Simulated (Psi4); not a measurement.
**C2H6B (SMILES [CH2]BC): UB3LYP/6-31G(d) (Cholesky decomposition, spherical functions, cholesky tolerance 0.001, sweep point 6)**

Aim: the vertical ionisation energy of C2H6B at UB3LYP/6-31G* (Cholesky decomposition, spherical functions, cholesky tolerance 0.001, sweep point 6), from 2 runs. 

The results are computed with Psi4 1.11.

2 further runs of the same task are left out: 2 set aside as unsound or not needed.

## 1. Starting point

C2H6B has 9 atoms, charge 0, and is taken as a doublet. SMILES: `[CH2]BC`. The shape is that of a PBE0-D4/def2-TZVP optimisation. This is one conformer, not always the lowest.

Bond lengths: C1–B2 1.531 Å, B2–C3 1.561 Å, C1–H4 1.088 Å, C1–H5 1.087 Å, B2–H6 1.202 Å, C3–H7 1.092 Å, C3–H8 1.097 Å, C3–H9 1.097 Å. Some angles: C1–B2–C3 122.9°, C1–B2–H6 118.3°, C3–B2–H6 118.8°, B2–C1–H4 122.7°, B2–C1–H5 123.3°, B2–C3–H7 115.2°, B2–C3–H8 109.8°, B2–C3–H9 110.0°, H4–C1–H5 113.9°, H7–C3–H8 108.4°.

## 2. The energy at UB3LYP/6-31G(d) (Cholesky decomposition, spherical functions, cholesky tolerance 0.001, sweep point 6)

job.in

```
memory 1600 mb

molecule {
  0 2
  C     -0.840100     0.743300    -1.023500
  B      0.191800     0.540800     0.089100
  C      0.525000    -0.860100     0.691800
  H     -1.406600    -0.078400    -1.457800
  H     -1.074500     1.714900    -1.450600
  H      0.769100     1.506600     0.513000
  H     -0.036500    -1.695300     0.267500
  H      1.596100    -1.069200     0.576400
  H      0.364200    -0.849200     1.777100
  symmetry c1
}

set basis 6-31G*
set reference uks
set puream true
set scf_type cd
set dft_radial_points 99
set dft_spherical_points 590
set cholesky_tolerance 0.001
set maxiter 100

energy('b3lyp')
```

Run with:

```console
$ psi4 -i job.in -o job.out -n 1
```

job.out:

```text
[...]
  Running in c1 symmetry.
[...]
  Nuclear repulsion =   60.660846416013079
[...]
  Multiplicity = 2
[...]
  Nalpha       = 12
  Nbeta        = 11
[...]
    Number of basis functions: 54
[...]
   @UKS iter   1:  -104.35821732252650   -5.03106e-01   1.25989e-02 DIIS/ADIIS
[...]
   @UKS iter   9:  -104.61907396376645   -1.18894e-08   4.18442e-07 DIIS
[...]
   @S^2 Observed:                7.523082093E-01
[...]
    Orbital Energies [Eh]
    ---------------------
    Alpha Occupied:
       1A    -10.191620     2A    -10.141673     3A     -6.727439
       4A     -0.706062     5A     -0.672352     6A     -0.465261
       7A     -0.433205     8A     -0.395595     9A     -0.390190
      10A     -0.328961    11A     -0.305934    12A     -0.257574
    Alpha Virtual:
      13A      0.018259    14A      0.117065    15A      0.137821
      16A      0.149574    17A      0.175758    18A      0.179369
      19A      0.224279    20A      0.293796    21A      0.309524
      22A      0.460901    23A      0.468075    24A      0.485274
      25A      0.500118    26A      0.587268    27A      0.592829
[...]
  @UKS Final Energy:  -104.61907396376645
   => Energetics <=
    Nuclear Repulsion Energy =             60.6608464160130794
    One-Electron Energy =                -258.8746303211437976
    Two-Electron Energy =                 107.4728970544678930
    DFT Exchange-Correlation Energy =     -13.8781871131036283
    Empirical Dispersion Energy =           0.0000000000000000
    VV10 Nonlocal Energy =                  0.0000000000000000
    Total Energy =                       -104.6190739637664535
[...]
 Multipole Moments:
 ------------------------------------------------------------------------------------
     Multipole            Electronic (a.u.)      Nuclear  (a.u.)        Total (a.u.)
 ------------------------------------------------------------------------------------
 L = 1.  Multiply by 2.5417464519 to convert [e a0] to [Debye]
 Dipole X            :         -0.3999236            0.1813188           -0.2186048
 Dipole Y            :          1.3091954           -1.4208773           -0.1116819
 Dipole Z            :         -0.6511967            0.4419178           -0.2092789
 Magnitude           :                                                    0.3225812
[...]
```

Wall time 33 s (1 thread of Intel Xeon at 2.50GHz (Skylake/Cascade Lake), shared host); peak memory 0.97 GiB.

## 3. The singlet cation at the same level

job.in

```
memory 1600 mb

molecule m {
  1 1
  C     -0.840100     0.743300    -1.023500
  B      0.191800     0.540800     0.089100
  C      0.525000    -0.860100     0.691800
  H     -1.406600    -0.078400    -1.457800
  H     -1.074500     1.714900    -1.450600
  H      0.769100     1.506600     0.513000
  H     -0.036500    -1.695300     0.267500
  H      1.596100    -1.069200     0.576400
  H      0.364200    -0.849200     1.777100
  units angstrom
  symmetry c1
}

set globals {
  basis                6-31G*
  reference            rks
  puream               true
  scf_type             cd
  dft_radial_points    99
  dft_spherical_points 590
  cholesky_tolerance   0.001
}

result = energy('b3lyp')
```

Run with:

```console
$ psi4 -n 1 job.in job.out
```

job.out:

```text
[...]
  Running in c1 symmetry.
[...]
  Nuclear repulsion =   60.660846416013079
[...]
  Multiplicity = 1
[...]
  Nalpha       = 11
  Nbeta        = 11
[...]
    Number of basis functions: 54
[...]
   @RKS iter   1:  -104.08233900195326   -2.27227e-01   1.04766e-02 DIIS/ADIIS
[...]
   @RKS iter  10:  -104.25384929456985   -1.94230e-08   3.85471e-07 DIIS
[...]
    Orbital Energies [Eh]
    ---------------------
    Doubly Occupied:
       1A    -10.571498     2A    -10.353994     3A     -6.989156
       4A     -1.004363     5A     -0.897916     6A     -0.748393
       7A     -0.738411     8A     -0.623652     9A     -0.595217
      10A     -0.570010    11A     -0.535341
[...]
  @RKS Final Energy:  -104.25384929456985
   => Energetics <=
    Nuclear Repulsion Energy =             60.6608464160130794
    One-Electron Energy =                -252.7672630518952133
    Two-Electron Energy =                 101.4690809491301025
    DFT Exchange-Correlation Energy =     -13.6165136078178133
    Empirical Dispersion Energy =           0.0000000000000000
    VV10 Nonlocal Energy =                  0.0000000000000000
    Total Energy =                       -104.2538492945698465
[...]
 Multipole Moments:
 ------------------------------------------------------------------------------------
     Multipole            Electronic (a.u.)      Nuclear  (a.u.)        Total (a.u.)
 ------------------------------------------------------------------------------------
 L = 1.  Multiply by 2.5417464519 to convert [e a0] to [Debye]
 Dipole X            :         -1.1253519            0.1813188           -0.9440331
 Dipole Y            :          1.9596257           -1.4208773            0.5387483
 Dipole Z            :         -1.5276078            0.4419178           -1.0856900
 Magnitude           :                                                    1.5362848
[...]
```

It took 24 s on 1 thread of Intel Xeon at 2.50GHz (Skylake/Cascade Lake), shared host; peak memory 0.97 GiB.

## 4. Results

At UB3LYP/6-31G* (Cholesky decomposition, spherical functions, cholesky tolerance 0.001, sweep point 6):

| quantity | value |
| --- | --- |
| doublet C2H6B: total energy | -104.61907 Eh |
| doublet C2H6B: dipole moment | 0.82 D |
| doublet C2H6B: HOMO energy (highest over α and β) | -7.01 eV |
| doublet C2H6B: LUMO energy (lowest over α and β) | -3.25 eV |
| doublet C2H6B: ⟨S²⟩ | 0.752 |
| singlet cation: total energy | -104.25385 Eh |
| singlet cation: HOMO energy | -14.57 eV |
| singlet cation: LUMO energy | -12.71 eV |
| singlet cation: HOMO–LUMO gap | 1.85 eV |
| vertical ionisation energy (to the singlet cation) | 9.938 eV |

What this shows: The vertical ionisation energy comes to 9.94 eV (229 kcal/mol). Only the singlet of the ionised species was computed; a triplet could lie lower.
